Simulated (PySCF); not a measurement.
Isoxazole, C₃H₃NO, SMILES c1cnoc1, point group Cs.

Level: B3LYP/pcSseg-1 in PySCF (density fitting, grid level 2); geometry and Hessian at that level, cubic constants and property derivatives from steps of ±0.6 along each species' dimensionless normal coordinates, second-order vibrational perturbation theory. The parent has the commonest isotopes.

Equilibrium geometry in the parent's principal axes a, b, c (Å):

| atom | a | b | c |
| --- | --- | --- | --- |
| C1 | -0.65 | 1.04 | 0.00 |
| C2 | 0.76 | 0.87 | 0.00 |
| N3 | 1.11 | -0.39 | 0.00 |
| O4 | -0.09 | -1.10 | 0.00 |
| C5 | -1.12 | -0.23 | 0.00 |
| H6 | -1.22 | 1.96 | 0.00 |
| H7 | 1.54 | 1.63 | 0.00 |
| H8 | -2.11 | -0.67 | 0.00 |

Ground-state constants (MHz). Parent: 9772.3, 9501.3, 4814.1. A species with one ¹³C: 9768.6, 9278.4, 4755.4.

Task: Which position carries the label?

Result: Moments I = 505379/B are 51.7156, 53.1908, 104.9780 and 51.7349, 54.4684, 106.2754 u Å². With M = 69.0215 u and Δm = 1.0034 u, μ = MΔm/(M + Δm) = 0.9890 u. Kraitchman's equations give |a|, |b|, |c| = 1.129, 0.192, 0.016i Å. That is C5, whose equilibrium values are 1.119, 0.233, 0.000 Å. An imaginary value marks an atom near a principal plane, where vibrational terms outweigh the coordinate.

The PySCF run behind this (8 atoms in its input) needed 26 min (wall time) on one thread of Intel Xeon Platinum 8488C, with a peak memory of 0.55 GiB. The host was shared with other jobs.
